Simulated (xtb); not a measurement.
CH$_{2}$F$_{2}$, charge -1, doublet, at the geometry of the source list (a state made from the parent by changing its charge; the spin is typed, not shown lowest); xtb 6.7.1 with GFN2-xTB.

A correct input:

Input for xtb:
```
$ xtb mol.xyz --gfn 2 --chrg -1 --uhf 1 --json

# file mol.xyz
5

F     -1.06630000    -0.74440000    -0.06750000
C     -0.00230000     0.07460000     0.00820000
F      1.10940000    -0.67610000    -0.08880000
H     -0.00830000     0.57280000     0.98710000
H     -0.03250000     0.77310000    -0.83900000
```

It converges to -12.39082 Eh.

Edit:
```diff
 # file mol.xyz
-5
+6
```

### Question
What happens when this is run?

### Answer
The first line of the XYZ file counts one atom too many. The program stops before any SCF cycle: `-1- Error: Atom number missmatch in xyz file`.

Edit:
```diff
-$ xtb mol.xyz --gfn 2 --chrg -1 --uhf 1 --json
+$ xtb mol.xyz --gfn 2 --uhf 1 --json
+# file .CHRG
+0
+
```

### Question
What does the program do after this edit?

### Answer
A .CHRG file left from another job sets the charge, as no --chrg was typed. The run ends without an error, but with the wrong result: -12.61725 Eh against -12.39082 Eh for the correct input (-142.1 kcal/mol). Signs: gap 14.66 eV in place of 0.03 eV; gradient norm 0.001 Eh/bohr in place of 0.526 Eh/bohr.

Edit:
```diff
-C     -0.00230000     0.07460000     0.00820000
+C    -0,00230000    0.07460000    0.00820000
```

### Question
What does the program do after this edit?

### Answer
A coordinate of atom 2 has a decimal comma. The run ends without an error, but with the wrong result: -12.39093 Eh against -12.39082 Eh for the correct input (-0.069 kcal/mol). Signs: gap 0.04 eV in place of 0.03 eV; gradient norm 0.535 Eh/bohr in place of 0.526 Eh/bohr.

Edit:
```diff
 5
-
```

### Question
What does the program do after this edit?

### Answer
The XYZ file lacks its comment line. The program stops before any SCF cycle: `-1- Error: Atom number missmatch in xyz file`.
